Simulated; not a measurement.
System: K₃Sb (Fm-3m, No. 225; structure not from a measured cell). Method: HSE06 (PAW).

Settings: plane-wave cutoff 460 eV, 6×6×6 k mesh, Fermi–Dirac smearing 0.01 eV, scalar-relativistic PAW data made under PBE.

Cell (relaxed with PBEsol):

```cif
data_K12Sb4
_chemical_formula_sum 'K12 Sb4'
_space_group_name_H-M_alt 'Fm-3m'
_space_group_IT_number 225
_space_group_name_Hall '-F 4 2 3'
_cell_length_a 8.38883
_cell_length_b 8.38883
_cell_length_c 8.38883
_cell_angle_alpha 90.000
_cell_angle_beta 90.000
_cell_angle_gamma 90.000
loop_
_atom_site_label
_atom_site_type_symbol
_atom_site_symmetry_multiplicity
_atom_site_Wyckoff_symbol
_atom_site_fract_x
_atom_site_fract_y
_atom_site_fract_z
_atom_site_occupancy
K1 K 4 b 0.50000 0.50000 0.50000 1
K2 K 8 c 0.25000 0.25000 0.25000 1
Sb1 Sb 4 a 0.00000 0.00000 0.00000 1
```
(The calculation used a cell of 4 atoms; values per cell refer to that cell.)

Predict the band gap.


band gap: 1.46 eV (on the SCF k mesh)

Note: cell and atoms aren't relaxed at this level (pressure 0.6 GPa).

Spin–orbit coupling is not included; with these elements it can move the gap by several tenths of an eV or more.

The computed numbers hold no vibrational or temperature effects.
